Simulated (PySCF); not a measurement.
# H2O: NMR shifts at several levels of theory, part 2 of 2

PySCF 2.14.0. Atoms count from 0. Earlier steps stand in the parts before.

## Step 8: NMR shieldings: BP86/MINI

The job: settings as JSON, then the geometry in Å.

```
{"job": {"kind": "nmr", "xc": "BP86", "basis": "MINI", "pop": false}, "charge": 0, "multiplicity": 1}
O      0.004291     0.378521    -0.002555
H     -0.768585    -0.189524    -0.011120
H      0.775774    -0.191535     0.001121
```

Method: GIAO BP86/MINI NMR shielding, non-relativistic, gas phase.

What it wrote:

```text
coarse grid: 2328 points
cycle   1  E = -75.7507450132  dE =  1.597e-01  |g| = 4.577e-01  |ddm| = 1.708e+00
cycle   2  E = -75.7479413430  dE =  2.804e-03  |g| = 4.771e-01  |ddm| = 1.513e+00
cycle   3  E = -75.8293063804  dE = -8.137e-02  |g| = 6.370e-03  |ddm| = 8.015e-01
cycle   4  E = -75.8293232361  dE = -1.686e-05  |g| = 9.692e-05  |ddm| = 1.395e-02
cycle   5  E = -75.8293232395  dE = -3.415e-09  |g| = 1.368e-05  |ddm| = 1.589e-04
final grid: 21952 points
cycle   6  E = -75.8395408302  dE =  9.325e-08  |g| = 3.399e-03  |ddm| = 1.026e-02
cycle   7  E = -75.8395406727  dE =  1.575e-07  |g| = 3.484e-03  |ddm| = 1.075e-02
cycle   8  E = -75.8395448706  dE = -4.198e-06  |g| = 4.022e-06  |ddm| = 5.467e-03
cycle   9  E = -75.8395448706  dE = -7.162e-12  |g| = 7.260e-08  |ddm| = 8.925e-06
converged SCF energy = -75.8395448706

GIAO shielding tensors (ppm)
atom      isotropic    diamagn.    paramagn.     s11        s22        s33       span
  0 O      365.486     381.995     -16.509    357.842    361.640    376.978     19.136
  1 H       30.851      26.587       4.264     24.477     26.710     41.365     16.888
  2 H       30.850      26.588       4.262     24.477     26.710     41.364     16.887
```

Wall time 0.13 s (1 thread of Intel Xeon at 2.30GHz, shared host).

In short: δ O0 0.0, H1 -0.23 ppm (means over like atoms).

## Step 9: Shielding tensors: OPBE/MINI

The job: settings as JSON, then the geometry in Å.

```
{"job": {"kind": "nmr", "xc": "OPBE", "basis": "MINI", "pop": false}, "charge": 0, "multiplicity": 1}
O      0.004291     0.378521    -0.002555
H     -0.768585    -0.189524    -0.011120
H      0.775774    -0.191535     0.001121
```

With the program's defaults for keys left out, this is: GIAO OPBE/MINI NMR shielding, non-relativistic, gas phase.

What it wrote:

```text
coarse grid: 2328 points
cycle   1  E = -75.7199148310  dE =  1.523e-01  |g| = 4.486e-01  |ddm| = 1.708e+00
cycle   2  E = -75.7190376083  dE =  8.772e-04  |g| = 4.635e-01  |ddm| = 1.474e+00
cycle   3  E = -75.7953899754  dE = -7.635e-02  |g| = 5.605e-03  |ddm| = 7.728e-01
cycle   4  E = -75.7954030205  dE = -1.305e-05  |g| = 9.175e-05  |ddm| = 1.216e-02
cycle   5  E = -75.7954030237  dE = -3.195e-09  |g| = 1.436e-05  |ddm| = 1.648e-04
final grid: 21952 points
cycle   6  E = -75.8004282488  dE = -7.833e-07  |g| = 2.160e-03  |ddm| = 9.433e-03
cycle   7  E = -75.8004282182  dE =  3.067e-08  |g| = 2.193e-03  |ddm| = 6.915e-03
cycle   8  E = -75.8004298938  dE = -1.676e-06  |g| = 5.896e-06  |ddm| = 3.432e-03
cycle   9  E = -75.8004298938  dE = -1.371e-11  |g| = 2.548e-08  |ddm| = 1.175e-05
converged SCF energy = -75.8004298938

GIAO shielding tensors (ppm)
atom      isotropic    diamagn.    paramagn.     s11        s22        s33       span
  0 O      364.423     381.732     -17.309    354.626    359.751    378.892     24.266
  1 H       30.891      26.570       4.321     24.560     26.762     41.351     16.791
  2 H       30.891      26.571       4.320     24.560     26.762     41.350     16.790
```

It took 0.12 s on 1 thread of Intel Xeon at 2.30GHz, shared host.

Key values: δ O0 0.0, H1 -0.24 ppm (means over like atoms).

## Step 10: NMR shieldings: KT2/MINI

The job: settings as JSON, then the geometry in Å.

```
{"job": {"kind": "nmr", "xc": "KT2", "basis": "MINI", "pop": false}, "charge": 0, "multiplicity": 1}
O      0.004291     0.378521    -0.002555
H     -0.768585    -0.189524    -0.011120
H      0.775774    -0.191535     0.001121
```

Method: GIAO KT2/MINI NMR shielding, non-relativistic, gas phase.

What it wrote:

```text
coarse grid: 2328 points
cycle   1  E = -76.7889210058  dE =  1.549e-01  |g| = 4.630e-01  |ddm| = 1.700e+00
cycle   2  E = -76.7931046810  dE = -4.184e-03  |g| = 4.616e-01  |ddm| = 1.550e+00
cycle   3  E = -76.8723121738  dE = -7.921e-02  |g| = 4.885e-03  |ddm| = 8.049e-01
cycle   4  E = -76.8723218292  dE = -9.655e-06  |g| = 1.004e-04  |ddm| = 9.928e-03
final grid: 21952 points
cycle   5  E = -76.8689822557  dE = -2.642e-07  |g| = 2.340e-03  |ddm| = 8.096e-03
cycle   6  E = -76.8689823532  dE = -9.757e-08  |g| = 2.278e-03  |ddm| = 7.470e-03
cycle   7  E = -76.8689842213  dE = -1.868e-06  |g| = 1.677e-06  |ddm| = 3.698e-03
cycle   8  E = -76.8689842213  dE = -1.307e-12  |g| = 6.652e-08  |ddm| = 4.132e-06
converged SCF energy = -76.8689842213

GIAO shielding tensors (ppm)
atom      isotropic    diamagn.    paramagn.     s11        s22        s33       span
  0 O      360.405     382.117     -21.712    349.834    357.307    374.072     24.238
  1 H       30.692      26.297       4.395     24.321     26.629     41.126     16.805
  2 H       30.691      26.298       4.393     24.321     26.629     41.125     16.804
```

Wall time 0.13 s (1 thread of Intel Xeon at 2.30GHz, shared host).

Key values: δ O0 0.0, H1 -0.21 ppm (means over like atoms).

## Step 11: Shielding tensors: KT3/MINI

The job: settings as JSON, then the geometry in Å.

```
{"job": {"kind": "nmr", "xc": "KT3", "basis": "MINI", "pop": false}, "charge": 0, "multiplicity": 1}
O      0.004291     0.378521    -0.002555
H     -0.768585    -0.189524    -0.011120
H      0.775774    -0.191535     0.001121
```

Method: GIAO KT3/MINI NMR shielding, non-relativistic, gas phase.

What it wrote:

```text
coarse grid: 2328 points
cycle   1  E = -76.7182145352  dE =  1.535e-01  |g| = 4.611e-01  |ddm| = 1.700e+00
cycle   2  E = -76.7212829582  dE = -3.068e-03  |g| = 4.637e-01  |ddm| = 1.548e+00
cycle   3  E = -76.8008881358  dE = -7.961e-02  |g| = 4.945e-03  |ddm| = 8.061e-01
cycle   4  E = -76.8008980358  dE = -9.900e-06  |g| = 9.757e-05  |ddm| = 1.008e-02
final grid: 21952 points
cycle   5  E = -76.7972190142  dE = -4.892e-07  |g| = 2.033e-03  |ddm| = 7.944e-03
cycle   6  E = -76.7972190753  dE = -6.107e-08  |g| = 1.990e-03  |ddm| = 6.519e-03
cycle   7  E = -76.7972205006  dE = -1.425e-06  |g| = 7.467e-07  |ddm| = 3.226e-03
cycle   8  E = -76.7972205006  dE = -1.990e-13  |g| = 1.014e-07  |ddm| = 1.751e-06
converged SCF energy = -76.7972205006

GIAO shielding tensors (ppm)
atom      isotropic    diamagn.    paramagn.     s11        s22        s33       span
  0 O      356.752     382.022     -25.269    346.834    353.239    370.184     23.350
  1 H       30.750      26.299       4.450     24.414     26.773     41.062     16.649
  2 H       30.749      26.301       4.448     24.413     26.773     41.061     16.647
```

Wall time 0.13 s (1 thread of Intel Xeon at 2.30GHz, shared host).

This run: δ O0 0.0, H1 -0.17 ppm (means over like atoms).

## Step 12: Shielding tensors: B97-D/MINI

The job: settings as JSON, then the geometry in Å.

```
{"job": {"kind": "nmr", "xc": "B97-D", "basis": "MINI", "pop": false}, "charge": 0, "multiplicity": 1}
O      0.004291     0.378521    -0.002555
H     -0.768585    -0.189524    -0.011120
H      0.775774    -0.191535     0.001121
```

Method: GIAO B97-D/MINI NMR shielding, non-relativistic, gas phase.

What it wrote:

```text
coarse grid: 2328 points
cycle   1  E = -75.7094897217  dE =  1.567e-01  |g| = 4.608e-01  |ddm| = 1.705e+00
cycle   2  E = -75.7097254781  dE = -2.358e-04  |g| = 4.711e-01  |ddm| = 1.523e+00
cycle   3  E = -75.7900171124  dE = -8.029e-02  |g| = 4.776e-03  |ddm| = 7.975e-01
cycle   4  E = -75.7900271001  dE = -9.988e-06  |g| = 1.338e-04  |ddm| = 1.128e-02
final grid: 21952 points
cycle   5  E = -75.8004642142  dE = -9.973e-07  |g| = 3.252e-03  |ddm| = 1.239e-02
cycle   6  E = -75.8004641713  dE =  4.293e-08  |g| = 3.289e-03  |ddm| = 1.047e-02
cycle   7  E = -75.8004679705  dE = -3.799e-06  |g| = 9.070e-06  |ddm| = 5.191e-03
cycle   8  E = -75.8004679706  dE = -3.467e-11  |g| = 1.716e-07  |ddm| = 1.899e-05
converged SCF energy = -75.8004679706

GIAO shielding tensors (ppm)
atom      isotropic    diamagn.    paramagn.     s11        s22        s33       span
  0 O      363.140     382.214     -19.074    356.591    358.497    374.333     17.742
  1 H       30.765      26.466       4.299     24.396     26.636     41.263     16.867
  2 H       30.764      26.467       4.297     24.396     26.636     41.262     16.866
```

Wall time 0.13 s (1 thread of Intel Xeon at 2.30GHz, shared host).

This run: δ O0 0.0, H1 -0.03 ppm (means over like atoms).

## Step 13: NMR shieldings: B3LYP/MINI

The job: settings as JSON, then the geometry in Å.

```
{"job": {"kind": "nmr", "xc": "B3LYP", "basis": "MINI", "pop": false}, "charge": 0, "multiplicity": 1}
O      0.004291     0.378521    -0.002555
H     -0.768585    -0.189524    -0.011120
H      0.775774    -0.191535     0.001121
```

With the program's defaults for keys left out, this is: GIAO B3LYP/MINI NMR shielding, non-relativistic, gas phase.

What it wrote:

```text
coarse grid: 2328 points
cycle   1  E = -75.7636952474  dE =  1.235e-01  |g| = 4.268e-01  |ddm| = 1.714e+00
cycle   2  E = -75.7965038978  dE = -3.281e-02  |g| = 3.251e-01  |ddm| = 1.205e+00
cycle   3  E = -75.8330709703  dE = -3.657e-02  |g| = 1.734e-03  |ddm| = 5.013e-01
cycle   4  E = -75.8330722334  dE = -1.263e-06  |g| = 1.416e-04  |ddm| = 4.084e-03
final grid: 21952 points
cycle   5  E = -75.8424079543  dE = -1.665e-06  |g| = 2.253e-03  |ddm| = 7.694e-03
cycle   6  E = -75.8424087510  dE = -7.966e-07  |g| = 1.670e-03  |ddm| = 5.957e-03
cycle   7  E = -75.8424097077  dE = -9.567e-07  |g| = 3.161e-06  |ddm| = 2.515e-03
cycle   8  E = -75.8424097077  dE = -4.945e-12  |g| = 3.504e-08  |ddm| = 8.879e-06
converged SCF energy = -75.8424097077

GIAO shielding tensors (ppm)
atom      isotropic    diamagn.    paramagn.     s11        s22        s33       span
  0 O      371.548     382.337     -10.789    364.678    367.693    382.273     17.595
  1 H       30.696      26.550       4.146     24.239     26.388     41.459     17.220
  2 H       30.695      26.551       4.144     24.239     26.388     41.458     17.219
```

Wall time 0.13 s (1 thread of Intel Xeon at 2.30GHz, shared host).

In short: δ O0 0.0, H1 0.04 ppm (means over like atoms).

## Step 14: Run by run: NMR shifts

Isotropic shieldings (ppm), means over like atoms, with basis size and wall time:

```csv
run,H1,O0,functions,time
X3LYP/pcseg-1,31.22,339.8,24,0.22 s
PW91/pcseg-1,31.41,338.9,24,0.26 s
HF/MINI,30.45,399.6,7,0.05 s
LDA/MINI,30.59,376.7,7,0.1 s
PBE/MINI,30.88,365.4,7,0.12 s
BLYP/MINI,30.88,361.7,7,0.13 s
BP86/MINI,30.85,365.5,7,0.13 s
OPBE/MINI,30.89,364.4,7,0.12 s
KT2/MINI,30.69,360.4,7,0.13 s
KT3/MINI,30.75,356.8,7,0.13 s
B97-D/MINI,30.76,363.1,7,0.13 s
B3LYP/MINI,30.70,371.5,7,0.13 s
```

## Step 15: Outcome

What follows sums up all 2 parts.

```
                                                              quantity                                              value
¹H shifts against TMS (X3LYP/pcseg-1, means over atoms taken as alike)                                           0.72 ppm
                                       shieldings of O (X3LYP/pcseg-1)                                       O0 339.8 ppm
                                          range of the shielding of O0                                 338.9 to 399.6 ppm
                                         property runs in this session  12, of which 0 failed and 10 gave unsound results
```

**Reading.** Single values in the summary come from the first run of each kind that ended normally (X3LYP/pcseg-1), which need not be the best level. At X3LYP/pcseg-1: Shielding is most anisotropic at O0 (span 43 ppm, paramagnetic term -44 ppm). In ppm, O0 moves most: its shielding spreads over 60.7 ppm, from 338.9 (PW91/pcseg-1) to 399.6 (HF/MINI). A minimal basis is unusable for shieldings, so that end is no result.
